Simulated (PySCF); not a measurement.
Task: Write Cartesian coordinates for `N#[C-]->[Mn+2](<-[C-]#N)(<-[C-]#N)<-[C-]#N` ([Mn(CN)4]2-) [sextet] as optimised with PBE0-D3(BJ)/def2-SVP. (Charge -2 and sextet state.)

Result: 
```xyz
9
C4MnN4 angstrom
N     -0.1208   -3.2193   -0.9124
C     -0.0777   -2.0943   -0.5959
Mn     0.0065    0.0036   -0.0033
C     -1.9473    0.6285    0.7380
N     -2.9951    0.9646    1.1336
C      0.5403    1.2230   -1.7320
N      0.8215    1.8759   -2.6605
C      1.4999    0.2515    1.5693
N      2.2998    0.3786    2.4129
```

Orientation and origin are arbitrary. Atoms count from 1 in this order. Mn3 (manganese bonded to 4 C) is tetrahedral (angles from 109.2° to 109.9°). All 4 C–N bonds measure 1.169 Å. All 4 C–Mn bonds measure 2.181 to 2.183 Å.

Bonds between heavy atoms (Å): N1≡C2 1.169, C2–Mn3 2.182, Mn3–C4 2.181, C4≡N5 1.169, Mn3–C6 2.182, C6≡N7 1.169, Mn3–C8 2.183, C8≡N9 1.169.

Computed with PySCF, PBE0-D3(BJ)/def2-SVP geometry optimisation, gas phase.

PBE0-D3(BJ)/def2-SVP frequencies: not computed here. ⟨S²⟩ = 8.765 (exact for a sextet: 8.75). Whether so highly charged an anion holds all its electrons in the gas phase wasn't checked; a finite basis holds them in any case. No counter-ion or solvent screens the charge of this multiply charged ion.

Caution for open-shell metal species: one SCF solution and one stationary point were followed, and a lower state or a bent or distorted shape isn't ruled out.

Timing: the PBE0-D3(BJ)/def2-SVP geometry optimisation behind this (9 atoms in its input) took 2.8 min of wall time on one thread (processor not recorded).
